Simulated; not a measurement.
# Reading a saddle point

A first-order saddle point of AlNH4, singlet, PBE0-D4/def2-TZVP, with one imaginary mode of 717i cm⁻¹:

```
6
angstrom
Al -0.7222 0.1799 -0.0831
H 0.8042 1.1525 -0.6072
N 0.4038 -0.9312 0.4761
H 1.0513 0.4162 -0.2297
H -2.0010 1.0067 -0.4931
H 0.4640 -1.8240 0.9371
```

Basis: def2-TZVPP and def2-QZVPP; cores frozen in the correlated methods. Extrapolation: Hartree–Fock as exp(−7.88 √X), correlation as X^−2.97.

(1) Which contacts change along the imaginary mode, and what lies on either side? (A judgement: the text doesn't fix the answer.)

(2) Which side is lower, and how far does the saddle lie above each? (Judge from chemistry; the value comes from the calculation.)

No T1 diagnostic of these runs exceeds 0.028. The T1 diagnostic is large here, which may signal multireference character or strong orbital relaxation, so CCSD(T) is less sure.

Results:

(1) The calculation gives: The step is AlNH₄ ([NH2][AlH2]) → AlNH₂ ([NH][AlH]) + H₂, with the molecules in contact on both sides. Shortening one way: H2–H4; lengthening the same way: Al1–H2, N3–H4.
```csv
pair,one side (Å),saddle (Å),other side (Å)
H2–H4,3.14,0.86,0.76
Al1–H2,1.58,1.88,2.30
N3–H4,1.01,1.65,2.34
```

(2) Computed: The side with Al1–H2, N3–H4 short is lower by 2.922 eV; the saddle lies 3.153 eV above it and 0.231 eV above the other (CCSD(T) at an estimated basis limit (MP2 extrapolated from triple and quadruple zeta, plus CCSD(T) − MP2 in triple zeta); electronic energies).

Labels in which every atom is bracketed show which atoms are joined, not bond orders.

For scale, one of the runs: CCSD(T)/def2-TZVPP, 129 basis functions, launched by `dft run in.yaml --threads 2 --pin off --events-out ev --progress --plain --max-ram 4352MiB`. The run took about 4.1 s on 2 CPU threads of an Intel Xeon Platinum 8488C (shared host).
